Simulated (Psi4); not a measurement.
# C2H5N (aziridine) at TPSSh/def2-SVPD

What is the vertical ionisation energy of C2H5N (aziridine) at TPSSh/def2-SVPD? 

The calculation is run with Psi4 1.11.

**1. The structure to begin with**

C2H5N: 8 atoms, total charge 0, spin state singlet. SMILES: `C1CN1`. The shape is that of a PBE0-D4/def2-TZVP optimisation.

Bond lengths: C1–C2 1.474 Å, C1–N3 1.458 Å, C2–N3 1.458 Å, C1–H4 1.085 Å, C1–H5 1.084 Å, C2–H6 1.084 Å, C2–H7 1.085 Å, N3–H8 1.013 Å. Some angles: C1–C2–N3 59.6°, C2–C1–N3 59.6°, C1–N3–C2 60.7°, C1–C2–H6 119.8°, C1–C2–H7 117.8°, N3–C2–H6 114.9°, N3–C2–H7 118.8°, C2–C1–H4 117.8°, C2–C1–H5 119.8°, N3–C1–H4 118.8°.

**2. Energy and forces at TPSSh/def2-SVPD**

File input.json:

```json
{
 "schema_name": "qcschema_input",
 "schema_version": 1,
 "molecule": {
  "schema_name": "qcschema_molecule",
  "schema_version": 2,
  "symbols": ["C", "C", "N", "H", "H", "H", "H", "H"],
  "geometry": [-0.83516446, 0.70460328, -0.99518647, 1.32624759, 0.07804569, 0.64757135, -1.22153786, -0.71665974, 1.33386319, -0.99000862, -0.27637245, -2.78980268, -1.60694751, 2.60281428, -0.98541658, 2.13667553, 1.51748787, 1.86007632, 2.6571439, -1.33361752, -0.01787681, -1.46640858, -2.57628252, 0.94679058],
  "molecular_charge": 0,
  "molecular_multiplicity": 1,
  "fix_symmetry": "c1"
 },
 "driver": "gradient",
 "model": {
  "method": "tpssh",
  "basis": "def2-SVPD"
 },
 "keywords": {
  "puream": true,
  "e_convergence": 1e-09,
  "d_convergence": 1e-08,
  "scf_type": "pk",
  "dft_radial_points": 99,
  "dft_spherical_points": 590,
  "scf_properties": ["LOWDIN_CHARGES", "MAYER_INDICES", "MULLIKEN_CHARGES"]
 }
}
```

The run is started by

```sh
$ psi4 --qcschema input.json -n 1 --memory 2200MB
```

stdout:

```text
[...]
  Running in c1 symmetry.
[...]
  Nuclear repulsion =   76.577779533024326
[...]
  Multiplicity = 1
[...]
  Nalpha       = 12
  Nbeta        = 12
[...]
    Number of basis functions: 100
[...]
   @RKS iter   1:  -133.59791446036405   -3.27369e-02   6.86513e-03 DIIS/ADIIS
[...]
   @RKS iter  10:  -133.84720425704401   -5.85487e-12   3.56859e-09 DIIS
[...]
  @RKS Final Energy:  -133.84720425704401
   => Energetics <=
    Nuclear Repulsion Energy =             76.5777795330243265
    One-Electron Energy =                -330.7913319080245174
    Two-Electron Energy =                 138.1233099343728838
    DFT Exchange-Correlation Energy =     -17.7569618164167267
    Empirical Dispersion Energy =           0.0000000000000000
    VV10 Nonlocal Energy =                  0.0000000000000000
    Total Energy =                       -133.8472042570440124
[...]
 Multipole Moments:
 ------------------------------------------------------------------------------------
     Multipole            Electronic (a.u.)      Nuclear  (a.u.)        Total (a.u.)
 ------------------------------------------------------------------------------------
 L = 1.  Multiply by 2.5417464519 to convert [e a0] to [Debye]
 Dipole X            :         -0.6501359            0.9675909            0.3174550
 Dipole Y            :         -0.2521267            0.0092730           -0.2428537
 Dipole Z            :          0.7592367           -1.2695430           -0.5103063
 Magnitude           :                                                    0.6482038
[...]
  Mulliken Charges: (a.u.)
   Center  Symbol    Alpha    Beta     Spin     Total
       1     C     2.73265  2.73265  0.00000  0.53469
       2     C     2.73266  2.73266  0.00000  0.53468
       3     N     3.71631  3.71631  0.00000 -0.43263
       4     H     0.56034  0.56034  0.00000 -0.12069
       5     H     0.59591  0.59591  0.00000 -0.19182
       6     H     0.59591  0.59591  0.00000 -0.19181
       7     H     0.56036  0.56036  0.00000 -0.12072
       8     H     0.50585  0.50585  0.00000 -0.01171
   Total alpha = 12.00000, Total beta = 12.00000, Total charge =  0.00000
[...]
  -Total Gradient:
     Atom            X                  Y                   Z
    ------   -----------------  -----------------  -----------------
       1        0.000740519789    -0.002213341794     0.001837925352
       2       -0.002601074647    -0.001238630415    -0.000704964311
       3        0.002896807421     0.000229227008    -0.003721818309
       4        0.000809473367     0.002745541711     0.004833898947
       5        0.002306636009    -0.005022589398     0.000131961421
       6       -0.002345984899    -0.003677033857    -0.003394461145
       7       -0.003633205146     0.004034511634     0.001457069549
       8        0.001827728086     0.005146412291    -0.000439234637
[...]
```

The result, in JSON:

```text
{
 "driver": "gradient",
 "model": {
  "method": "tpssh",
  "basis": "def2-SVPD"
 },
 "success": true,
 "return_result": [0.0007405197890958046, -0.0022133417942942074, 0.0018379253523417849, -0.002601074646740975, -0.001238630415125775, -0.0007049643110409939, 0.002896807420646394, 0.00022922700825189768, -0.0037218183086098755, 0.0008094733669910155, 0.002745541710886007, 0.004833898946669135, 0.002306636009413582, -0.005022589397837118, 0.0001319614212675277, -0.0023459848989383497, -0.003677033856562678, -0.0033944611445237693, -0.0036332051462396597, 0.0040345116336213405, 0.0014570695486130492, 0.0018277280860608675, 0.005146412290642055, -0.0004392346365682809],
 "properties": {
  "calcinfo_nbasis": 100,
  "calcinfo_nmo": 100,
  "calcinfo_nalpha": 12,
  "calcinfo_nbeta": 12,
  "calcinfo_natom": 8,
  "nuclear_repulsion_energy": 76.57777953302433,
  "return_energy": -133.847204257044,
  "return_gradient": [0.0007405197890958046, -0.0022133417942942074, 0.0018379253523417849, -0.002601074646740975, -0.001238630415125775, -0.0007049643110409939, 0.002896807420646394, 0.00022922700825189768, -0.0037218183086098755, 0.0008094733669910155, 0.002745541710886007, 0.004833898946669135, 0.002306636009413582, -0.005022589397837118, 0.0001319614212675277, -0.0023459848989383497, -0.003677033856562678, -0.0033944611445237693, -0.0036332051462396597, 0.0040345116336213405, 0.0014570695486130492, 0.0018277280860608675, 0.005146412290642055, -0.0004392346365682809],
  "scf_one_electron_energy": -330.7913319080245,
  "scf_two_electron_energy": 138.12330993437288,
  "scf_xc_energy": -17.756961816416727,
  "scf_dipole_moment": [0.3174550404475067, -0.2428536950390554, -0.5103062888134409],
  "scf_total_energy": -133.847204257044,
  "scf_total_gradient": [0.0007405197890958046, -0.0022133417942942074, 0.0018379253523417849, -0.002601074646740975, -0.001238630415125775, -0.0007049643110409939, 0.002896807420646394, 0.00022922700825189768, -0.0037218183086098755, 0.0008094733669910155, 0.002745541710886007, 0.004833898946669135, 0.002306636009413582, -0.005022589397837118, 0.0001319614212675277, -0.0023459848989383497, -0.003677033856562678, -0.0033944611445237693, -0.0036332051462396597, 0.0040345116336213405, 0.0014570695486130492, 0.0018277280860608675, 0.005146412290642055, -0.0004392346365682809],
  "scf_iterations": 10
 }
}
```

Run time: 39 s. Hardware: 1 thread of Intel Xeon 6975P-C (Granite Rapids), shared host; peak memory 1.2 GiB.

**3. The doublet cation at the same level**

File input.in:

```
memory 2.2 GB

molecule system {
  1 2
  C     -0.83516446     0.70460328    -0.99518647
  C      1.32624759     0.07804569     0.64757135
  N     -1.22153786    -0.71665974     1.33386319
  H     -0.99000862    -0.27637245    -2.78980268
  H     -1.60694751     2.60281428    -0.98541658
  H      2.13667553     1.51748787     1.86007632
  H      2.65714390    -1.33361752    -0.01787681
  H     -1.46640858    -2.57628252     0.94679058
  units au
  symmetry c1
  no_reorient
  no_com
}

set basis def2-SVPD
set reference uks
set puream true
set e_convergence 1e-09
set d_convergence 1e-08
set scf_type pk
set dft_radial_points 99
set dft_spherical_points 590
set maxiter 100

E = gradient("tpssh")
```

The run is started by

```sh
$ psi4 -i input.in -o input.out -n 1
```

input.out:

```text
[...]
  Running in c1 symmetry.
[...]
  Nuclear repulsion =   76.577779533024312
[...]
  Multiplicity = 2
[...]
  Nalpha       = 12
  Nbeta        = 11
[...]
    Number of basis functions: 100
[...]
   @UKS iter   1:  -133.37755209775963    1.87626e-01   4.73532e-03 ADIIS/DIIS
[...]
   @UKS iter  13:  -133.49231988613204   -6.39488e-12   4.82039e-09 DIIS
[...]
   @S^2 Observed:                7.535073300E-01
[...]
  @UKS Final Energy:  -133.49231988613204
   => Energetics <=
    Nuclear Repulsion Energy =             76.5777795330243123
    One-Electron Energy =                -323.6946987728478007
    Two-Electron Energy =                 131.0894839523401743
    DFT Exchange-Correlation Energy =     -17.4648845986487302
    Empirical Dispersion Energy =           0.0000000000000000
    VV10 Nonlocal Energy =                  0.0000000000000000
    Total Energy =                       -133.4923198861320373
  UHF NO Occupations:
  HONO-2 :   10  A 1.9997609
  HONO-1 :   11  A 1.9990286
[...]
 Multipole Moments:
 ------------------------------------------------------------------------------------
     Multipole            Electronic (a.u.)      Nuclear  (a.u.)        Total (a.u.)
 ------------------------------------------------------------------------------------
 L = 1.  Multiply by 2.5417464519 to convert [e a0] to [Debye]
 Dipole X            :          4.7276776           -4.8738115           -0.1461339
 Dipole Y            :          0.0445331           -0.3866947           -0.3421616
 Dipole Z            :         -6.2033764            6.2651224            0.0617461
 Magnitude           :                                                    0.3771502
[...]
  -Total Gradient:
     Atom            X                  Y                   Z
    ------   -----------------  -----------------  -----------------
       1        0.026307695305    -0.019797380354     0.000938490052
       2       -0.013121257289    -0.008362358814    -0.029029858418
       3       -0.037798247868     0.016083807068     0.055870817628
       4        0.012920084102     0.006992694492     0.002238921009
       5       -0.004557857182    -0.011429979810    -0.001117944076
       6       -0.002039699264    -0.012163002050     0.000803398017
       7       -0.002243129060     0.011389022012    -0.009284411212
       8        0.020534344922     0.017292806551    -0.020419817435
[...]
```

It took 75 s on 1 thread of Intel Xeon 6975P-C (Granite Rapids), shared host; peak memory 1.2 GiB.

**4. Results**

Level: TPSSh/def2-SVPD.

| quantity | value |
| --- | --- |
| singlet C2H5N: total energy | -133.84720 Eh |
| singlet C2H5N: dipole moment | 1.65 D |
| singlet C2H5N: HOMO energy | -6.44 eV |
| singlet C2H5N: LUMO energy | 0.68 eV |
| singlet C2H5N: HOMO–LUMO gap | 7.12 eV |
| singlet C2H5N: largest force on an atom | 0.289 eV/Å |
| doublet cation: total energy | -133.49232 Eh |
| doublet cation: HOMO energy (highest over α and β) | -15.91 eV |
| doublet cation: LUMO energy (lowest over α and β) | -12.80 eV |
| doublet cation: ⟨S²⟩ | 0.754 |
| doublet cation: largest force on an atom | 3.566 eV/Å |
| vertical ionisation energy (to the doublet cation) | 9.657 eV |

The vertical ionisation energy comes to 9.66 eV (932 kJ/mol). The largest force (singlet C2H5N) is 0.29 eV/Å: the shape isn't a stationary point for this species at this level. The negative HOMO energy of the first species, 6.44 eV, lies 3.21 eV below that difference. Mulliken charges (singlet C2H5N) run from -0.43 on N3 to +0.53 on C1; in a basis this large or diffuse they mean little.
